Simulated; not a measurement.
Input (PBE0/def2-TZVPD):

Input:
```yaml
crystal:
  periodic: [false, false, false]
  atoms:
    - {symbol: C, position_ang: [-0.01183665, 0.99144419, 0.16305088]}
    - {symbol: C, position_ang: [1.48020722, 0.71088388, 0.05518583]}
    - {symbol: Cl, position_ang: [-0.83320109, -0.80067899, -0.03691672]}
    - {symbol: H, position_ang: [-0.32290259, 1.38674071, -0.81937582]}
    - {symbol: H, position_ang: [1.98476567, 1.68889719, 0.00569105]}
    - {symbol: H, position_ang: [1.86225212, 0.20273138, 0.94920951]}
    - {symbol: H, position_ang: [1.83008002, 0.11920500, -0.81736090]}
basis:
  gaussian:
    orbitals: def2-TZVPD
hamiltonian:
  xc: {name: PBE0}
total_charge: -1
output: {forces: true}
```

Output:

```
Functional definition: PBE0
integrals: 0.06 GiB planned
860 factors; their error is unknown
mean field: 0.61 GiB planned
mean field evaluation 1: about -14652.1214 eV, gradient 3.5e1 eV
mean field evaluation 2: about -14647.7411 eV, gradient 5.1e1 eV
mean field evaluation 4: about -14655.1277 eV, gradient 2.7e0 eV
mean field evaluation 8: about -14655.1472 eV, gradient 3.5e-2 eV
mean field evaluation 16: about -14655.1616 eV, gradient 8.6e-5 eV
mean field -14655.16158907 eV, -538.5672547729 hartree, gradient 1.7e-5 eV, S^2 0.000000; 0 other end points of the search recorded, 0 dependent functions left out
the calculation of the forces begins
reference -14655.16162620 eV, -538.5672561374 hartree; 17, 17 occupied and 139, 139 virtual orbitals, 860 factors
Total energy: -14655.16162620 eV, -538.5672561374 hartree
Atom 0 at    -0.011837     0.991444     0.163051 Å, force     0.024822    -0.431192    -0.074171 eV/Å
Atom 1 at     1.480207     0.710884     0.055186 Å, force    -0.132672    -0.000778     0.025279 eV/Å
Atom 2 at    -0.833201    -0.800679    -0.036917 Å, force     0.181800     0.405657     0.041150 eV/Å
Atom 3 at    -0.322903     1.386741    -0.819376 Å, force    -0.022896    -0.005375    -0.011693 eV/Å
Atom 4 at     1.984766     1.688897     0.005691 Å, force    -0.012744     0.007145     0.013432 eV/Å
Atom 5 at     1.862252     0.202731     0.949210 Å, force     0.003349     0.011840     0.015638 eV/Å
Atom 6 at     1.830080     0.119205    -0.817361 Å, force    -0.041659     0.012702    -0.009636 eV/Å
Dipole moment:     0.353118    -0.186792    -0.271025 e Å
```

It need not be the lowest isomer of its formula. Whether it binds its extra electron was not tested at this geometry.
